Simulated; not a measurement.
Mulliken charges of `C=C=C=S` from PBE/def2-TZVPP (PBE0-D4/def2-TZVP geometry).

```json
{"atom": "C1", "x (Å)": "0.309", "y (Å)": "1.066", "z (Å)": "0.258", "charge (e)": "-0.153"}
{"atom": "C2", "x (Å)": "-0.036", "y (Å)": "-0.164", "z (Å)": "-0.046", "charge (e)": "-0.025"}
{"atom": "C3", "x (Å)": "-0.369", "y (Å)": "-1.352", "z (Å)": "-0.339", "charge (e)": "0.036"}
{"atom": "S4", "x (Å)": "-0.781", "y (Å)": "-2.817", "z (Å)": "-0.701", "charge (e)": "-0.108"}
{"atom": "H5", "x (Å)": "0.128", "y (Å)": "1.482", "z (Å)": "1.247", "charge (e)": "0.125"}
{"atom": "H6", "x (Å)": "0.790", "y (Å)": "1.720", "z (Å)": "-0.466", "charge (e)": "0.125"}
```

**Question.** By hand: the dipole of these point charges (1 e Å = 4.8032 D).

**Answer.** Σ q r = (0.139, 0.497, 0.123) e Å, of length 0.531 e Å = 2.55 D.

**Question.** How does the dipole of the full density compare? (Best estimate.)

**Answer.** Computed: (0.111, 0.397, 0.098) e Å, 2.04 D; the point charges give 1.25 times that, at 0° from its direction.

Point charges leave out the atoms' own dipoles, such as those of lone pairs, and Mulliken's split depends on the basis, so the two needn't agree.

Wall times of runs on this molecule (6 atoms): PBE0-D4/def2-TZVPP single point, 1.9 s; PBE0-D4/def2-TZVP relaxation, 13 s; PBE0-D4/def2-TZVP vibrational analysis, 55 s. They ran on 2 threads of Arm Neoverse V1. The hosts were shared with other jobs. The program was a development build.
